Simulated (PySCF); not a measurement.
PySCF input (M06-2X/def2-TZVPD):

```python
from pyscf import gto, scf, dft

mol = gto.M(
    atom='''
    S    -1.44360812    0.15959318   -0.05222813
    C    -0.01962071   -0.51747284    0.34082861
    S     1.45096589    0.03445914   -0.07558259
    ''',
    basis='def2-tzvpd',
    charge=0,
    spin=2,
    verbose=4,
)

mf = dft.UKS(mol, xc='m062x').density_fit(auxbasis='def2-universal-jkfit')
mf.grids.level = 4
mf.conv_tol = 1e-9
mf.max_cycle = 100
mf.max_memory = 1500
mf.kernel()
if not mf.converged:
    mf = mf.newton()
    mf.kernel(mf.make_rdm1())
for _ in range(2):
    mo, _, stable, _ = mf.stability(return_status=True)
    if stable:
        break
    mf.kernel(mf.make_rdm1(mo, mf.mo_occ))
mf.analyze()
```

End of the output:

```
Extra cycle  E= -834.374689613097  delta_E= -3.52e-11  |g|= 7.4e-06  |ddm|= 1.41e-05
converged SCF energy = -834.374689613097  <S^2> = 2.0079029  2S+1 = 3.005264
uhf_internal: lowest eigs of H = [0.04321032 0.1335474  0.1691721 ]
<class 'pyscf.df.df_jk.DFUKS'> wavefunction is stable in the internal stability analysis
**** SCF Summaries ****
Total Energy =                        -834.374689613097189
Nuclear Repulsion Energy =             109.279951612227947
One-electron Energy =                -1367.750700098817561
Two-electron Energy =                  424.096058873492495
Two-electron Coulomb Energy =          480.776196966744237
DFT Exchange-Correlation Energy =      -56.680138093251756
HOMO-LUMO gap [eV] =                     3.252911951411495
**** MO energy ****
                             alpha | beta                alpha | beta
MO #1   energy= -89.9577261712286  | -89.9497898861855  occ= 1 | 1
MO #2   energy= -89.9577205322786  | -89.9497841802302  occ= 1 | 1
MO #3   energy= -10.6394868280286  | -10.6333518451218  occ= 1 | 1
MO #4   energy= -8.31227207941618  | -8.30970394863363  occ= 1 | 1
MO #5   energy= -8.31225933439134  | -8.30970012533045  occ= 1 | 1
MO #6   energy= -6.23818331906153  | -6.22660159268892  occ= 1 | 1
MO #7   energy= -6.2381789970637   | -6.22659260561181  occ= 1 | 1
MO #8   energy= -6.2308411721698   | -6.22501970617638  occ= 1 | 1
MO #9   energy= -6.23083259638168  | -6.22501316794764  occ= 1 | 1
MO #10  energy= -6.22761300073261  | -6.21835077747576  occ= 1 | 1
MO #11  energy= -6.2276053768116   | -6.21834694908267  occ= 1 | 1
MO #12  energy= -0.960503374105247 | -0.932868939414455 occ= 1 | 1
MO #13  energy= -0.842229239317625 | -0.804125850524336 occ= 1 | 1
MO #14  energy= -0.608359953865019 | -0.566972185755969 occ= 1 | 1
MO #15  energy= -0.489437385303653 | -0.460812034525368 occ= 1 | 1
MO #16  energy= -0.476394500360141 | -0.432035833908255 occ= 1 | 1
MO #17  energy= -0.447981673074871 | -0.396559591115146 occ= 1 | 1
MO #18  energy= -0.352901172717636 | -0.318867639843663 occ= 1 | 1
MO #19  energy= -0.334895844523096 | -0.153527264033887 occ= 1 | 0
MO #20  energy= -0.273069574338134 | -0.069848061299858 occ= 1 | 0
MO #21  energy= -0.0562285550125488 | -0.040678478144013 occ= 0 | 0
MO #22  energy= 0.0178757704281277 | 0.0221832712945332 occ= 0 | 0
MO #23  energy= 0.0196309709416274 | 0.0246876841567288 occ= 0 | 0
MO #24  energy= 0.0361075691269317 | 0.0318022307022029 occ= 0 | 0
MO #25  energy= 0.0395602565215487 | 0.0413515974071114 occ= 0 | 0
MO #26  energy= 0.0446671763967877 | 0.043991036755798  occ= 0 | 0
MO #27  energy= 0.0518810448645688 | 0.0580186934767439 occ= 0 | 0
MO #28  energy= 0.0582892501847917 | 0.0601064488597481 occ= 0 | 0
MO #29  energy= 0.0991060114490274 | 0.10733559936793   occ= 0 | 0
MO #30  energy= 0.135260885358434  | 0.125265631220633  occ= 0 | 0
MO #31  energy= 0.139078543629557  | 0.129322888837725  occ= 0 | 0
MO #32  energy= 0.142092568004171  | 0.131618478971125  occ= 0 | 0
MO #33  energy= 0.145590194446285  | 0.140681464677636  occ= 0 | 0
MO #34  energy= 0.151001414340508  | 0.150113701356005  occ= 0 | 0
MO #35  energy= 0.190566295221198  | 0.181683602736985  occ= 0 | 0
MO #36  energy= 0.195804990970155  | 0.189479968571716  occ= 0 | 0
MO #37  energy= 0.209329548794805  | 0.203358775135291  occ= 0 | 0
MO #38  energy= 0.21319940858194   | 0.20558465790187   occ= 0 | 0
MO #39  energy= 0.228219765697542  | 0.218006778600697  occ= 0 | 0
MO #40  energy= 0.246077623949218  | 0.242155482323582  occ= 0 | 0
MO #41  energy= 0.282090712698424  | 0.276850363964574  occ= 0 | 0
MO #42  energy= 0.30082280894976   | 0.278371455742509  occ= 0 | 0
MO #43  energy= 0.306254724563121  | 0.290822131863886  occ= 0 | 0
MO #44  energy= 0.312113645443484  | 0.299765431281959  occ= 0 | 0
MO #45  energy= 0.348201281147984  | 0.334386804293671  occ= 0 | 0
MO #46  energy= 0.353152955604506  | 0.341274569457084  occ= 0 | 0
MO #47  energy= 0.357213675923559  | 0.344588498615827  occ= 0 | 0
MO #48  energy= 0.364605470273199  | 0.364591126194646  occ= 0 | 0
MO #49  energy= 0.376226666984618  | 0.369277791345634  occ= 0 | 0
MO #50  energy= 0.391621928325737  | 0.392939826573691  occ= 0 | 0
MO #51  energy= 0.438505326534809  | 0.432258770359926  occ= 0 | 0
MO #52  energy= 0.473504016418603  | 0.478216098033373  occ= 0 | 0
MO #53  energy= 0.48391024758066   | 0.482252049310273  occ= 0 | 0
MO #54  energy= 0.492010554769746  | 0.49910118600747   occ= 0 | 0
MO #55  energy= 0.49307035174784   | 0.50021104718851   occ= 0 | 0
MO #56  energy= 0.509637568144461  | 0.517712632906309  occ= 0 | 0
MO #57  energy= 0.533844697882742  | 0.542891176456387  occ= 0 | 0
MO #58  energy= 0.538818512887937  | 0.544518486896082  occ= 0 | 0
MO #59  energy= 0.5398531008107    | 0.546037775413568  occ= 0 | 0
MO #60  energy= 0.597941910715385  | 0.590823055539301  occ= 0 | 0
MO #61  energy= 0.601798865658872  | 0.591770683681849  occ= 0 | 0
MO #62  energy= 0.616081989639851  | 0.611269192178357  occ= 0 | 0
MO #63  energy= 0.624934654059219  | 0.630430414524707  occ= 0 | 0
MO #64  energy= 0.679654318874451  | 0.678466989978398  occ= 0 | 0
MO #65  energy= 0.683841230635631  | 0.686238471501886  occ= 0 | 0
MO #66  energy= 0.756928651398695  | 0.769468505582118  occ= 0 | 0
MO #67  energy= 0.820427510488024  | 0.832587409878219  occ= 0 | 0
MO #68  energy= 0.939592572475714  | 0.944974269640905  occ= 0 | 0
MO #69  energy= 0.994890664773479  | 1.00493626935127   occ= 0 | 0
MO #70  energy= 1.09443895884858   | 1.10180221252763   occ= 0 | 0
MO #71  energy= 1.12167371643805   | 1.12425224835302   occ= 0 | 0
MO #72  energy= 1.12397336503049   | 1.12670254770245   occ= 0 | 0
MO #73  energy= 1.14817099764453   | 1.15865010400904   occ= 0 | 0
MO #74  energy= 1.21762586180729   | 1.23158305750576   occ= 0 | 0
MO #75  energy= 1.53665592110827   | 1.5699428328933    occ= 0 | 0
MO #76  energy= 1.56819224230859   | 1.58213015581969   occ= 0 | 0
MO #77  energy= 1.56892020045311   | 1.59008711199714   occ= 0 | 0
MO #78  energy= 1.5739515603539    | 1.59319686645276   occ= 0 | 0
MO #79  energy= 1.58843483089343   | 1.60976837272288   occ= 0 | 0
MO #80  energy= 1.59042806705813   | 1.61151472419654   occ= 0 | 0
MO #81  energy= 1.59298674326862   | 1.6200209281161    occ= 0 | 0
MO #82  energy= 1.60069213603324   | 1.62083903370398   occ= 0 | 0
MO #83  energy= 1.60386947672773   | 1.62991605911561   occ= 0 | 0
MO #84  energy= 1.608473424566     | 1.6461158224421    occ= 0 | 0
MO #85  energy= 1.61996144700993   | 1.64704368550392   occ= 0 | 0
MO #86  energy= 1.62210698869507   | 1.64783504593151   occ= 0 | 0
MO #87  energy= 1.64511366494758   | 1.6691610186242    occ= 0 | 0
MO #88  energy= 1.64746815663438   | 1.66941066024952   occ= 0 | 0
MO #89  energy= 1.64844496481459   | 1.67802254476915   occ= 0 | 0
MO #90  energy= 1.66565108248905   | 1.69254944499984   occ= 0 | 0
MO #91  energy= 1.71049237564379   | 1.73673453329206   occ= 0 | 0
MO #92  energy= 1.71407194242101   | 1.74139997622455   occ= 0 | 0
MO #93  energy= 1.72027934953029   | 1.74155952848636   occ= 0 | 0
MO #94  energy= 1.76891262274335   | 1.78355595546427   occ= 0 | 0
MO #95  energy= 1.82378876597463   | 1.84175558883186   occ= 0 | 0
MO #96  energy= 1.88381385794538   | 1.89466824990172   occ= 0 | 0
MO #97  energy= 1.91965605146414   | 1.94041559815404   occ= 0 | 0
MO #98  energy= 1.92293104149086   | 1.94298323437604   occ= 0 | 0
MO #99  energy= 1.92623563490345   | 1.97558606230456   occ= 0 | 0
MO #100 energy= 1.93597869648666   | 1.97890875564646   occ= 0 | 0
MO #101 energy= 2.06592819615605   | 2.12653496652532   occ= 0 | 0
MO #102 energy= 2.169655118635     | 2.18136091818688   occ= 0 | 0
MO #103 energy= 2.18991525138479   | 2.20257098600444   occ= 0 | 0
MO #104 energy= 2.19840772076128   | 2.21220818972334   occ= 0 | 0
[...]
```
